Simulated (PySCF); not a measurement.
Gas-phase reaction: 2 CH₃CCl₃ + t-C₂H₂Cl₂ = 4 CH₂Cl + C₂Cl₄

Method: PySCF energies plus ideal-gas RRHO corrections (1 bar). † marks an energy on the PBE0/def2-TZVP geometry and frequencies; other levels use their own. MP2 freezes the core. 6-31G* has spherical d functions here. Open shells (unrestricted): CH₂Cl (multiplicity 2); the rest are closed-shell singlets. B3LYP is the form with VWN-RPA correlation. CH₂Cl: computed as isolated molecules; such fragments, hydroxides, amides, oligomers or adducts are transient or little studied in the gas. MP2 isn't extrapolated to the basis-set limit. Warning, point group unlike the PBE0 one: CH₂Cl (B3LYP/6-31G*).

MP2/def2-SVP† gives ΔH°(298 K) = 775 kJ.

Q: What do B3LYP/6-31G*, BLYP/def2-TZVP†, r2SCAN/def2-TZVP† give?

A: B3LYP/6-31G*: 677 kJ; BLYP/def2-TZVP†: 617 kJ; r2SCAN/def2-TZVP†: 643 kJ. For scale, ΔH°(298 K) is 775 kJ at this level, 725 kJ at ωB97M-V/def2-TZVP†, and runs from 472 to 900 kJ over the 20 levels computed.
